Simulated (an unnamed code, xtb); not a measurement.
Pair of molecules: CH2O (SMILES C=O) (first 4 atoms) with CH2O (SMILES C=O); geometry from B3LYP-D3(BJ)/def2-TZVP.
(charge 0, multiplicity 1):
```xyz
8

C      0.4344    -0.1544    -0.1398
O     -0.1445     0.8975    -0.2220
H     -0.1003    -1.1209    -0.1396
H      1.5356    -0.2159    -0.0809
C     -0.0745     0.5848     2.8617
O      0.4922    -0.4218     2.5274
H     -0.2385     0.8242     3.9281
H     -0.4526     1.3086     2.1182
```

Interaction energies are E(AB) − E(A) − E(B) at the monomers' geometry in the complex; basis-set methods are counterpoise corrected.

Cores are frozen in the correlated methods.

The values were computed with the unnamed code (Gaussian orbitals); xtb for the GFN methods. Each number belongs to the level named beside it.

### Question
Predict the interaction energy from GFN1-xTB.

### Answer
-5.2 kcal/mol

### Question
What is the computed interaction energy (HF/aug-cc-pVTZ)?

### Answer
-2.3 kcal/mol

### Question
Give the interaction energy at the level SCS-MP2/aug-cc-pVQZ.

### Answer
-3.5 kcal/mol

The unnamed code is a quantum-chemistry and plane-wave program.
